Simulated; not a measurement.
Input file:

```yaml
crystal:
  periodic: [false, false, false]
  atoms:
    - {symbol: Al, position_ang: [0.000000, 0.000000, -1.300600]}
    - {symbol: Al, position_ang: [0.000000, 0.000000, 1.300600]}
    - {symbol: H, position_ang: [0.000000, 1.465300, -1.892900]}
    - {symbol: H, position_ang: [0.000000, -1.465300, -1.892900]}
    - {symbol: H, position_ang: [0.000000, 1.465300, 1.892900]}
    - {symbol: H, position_ang: [0.000000, -1.465300, 1.892900]}
basis:
  gaussian: {orbitals: cc-pVDZ}
magnetization: {spin_polarized: true, initial_magnetization: 4}
hamiltonian: {xc: {name: r2SCAN}}
```

```sh
$ dft run in.yaml --threads 1 --pin off --events-out ev --progress --plain --max-ram 2393MiB
```

Log:

```
738 factors; their error is unknown
mean field evaluation 1: about -13248.5692 eV, gradient 4.7e0 eV
mean field evaluation 2: about -13248.7854 eV, gradient 1.5e0 eV
mean field evaluation 4: about -13248.8106 eV, gradient 1.2e-1 eV
mean field evaluation 8: about -13248.8105 eV, gradient 3.4e-3 eV
mean field evaluation 16: about -13248.7716 eV, gradient 1.8e-5 eV
mean field evaluation 32: about -13246.7222 eV, gradient 2.5e0 eV
mean field -13248.77162258 eV, -486.8833767900 hartree, gradient 1.1e-5 eV, S^2 6.007487; 2 other end points of the search recorded, 0 dependent functions left out
reference -13248.77164211 eV, -486.8833775077 hartree; 17, 13 occupied and 39, 43 virtual orbitals, 738 factors
Total energy: -13248.77164211 eV, -486.8833775077 hartree
```

Ran on 1 thread of Arm Neoverse V1, shared host: 10 s wall, 0.19 GiB peak host memory.
